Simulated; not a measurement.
System: hcp Re. Method: PBE (PAW).

Settings: plane-wave cutoff 500 eV, 24×24×1 k mesh (along the axes of the cell as run), Fermi–Dirac smearing 0.1 eV, scalar-relativistic PAW data made under PBE.

Estimate the surface energy of the (0001) face and work function of the (0001) face that the calculation returns.


- surface energy of the (0001) face = 2.63 J/m²
- work function of the (0001) face = 4.91 eV

The slab of 6 atoms is relaxed and unreconstructed.

Spin–orbit coupling is not included.

Computed values are for the static lattice.

The result took around 4 core-minutes (rough).

The program is a code for electronic structure.
